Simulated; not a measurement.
Results of PBE-D3(BJ) (plane waves, PAW) for solid ammonia.

Settings: plane-wave cutoff 520 eV, 8×8×8 k mesh, Fermi–Dirac smearing 0.01 eV, scalar-relativistic PAW data made under PBE.

Response to compression and expansion:

Shape and atoms are relaxed at each volume.

```
V (Å³/atom)  P (GPa)  direct gap at Γ (eV)
-----------  -------  --------------------
7.493           0.39                 4.579
7.649           0.16                 4.528
7.805           0.00                 4.484
7.961          -0.18                 4.441
8.117          -0.33                 4.402
```

A straight line through the gaps at Γ against ln V gives a volume deformation potential dE_g(Γ)/d ln V of -2.2 eV: the gap at Γ widens under compression.

Note: the bulk modulus comes from volumes at which shape and atoms were relaxed.
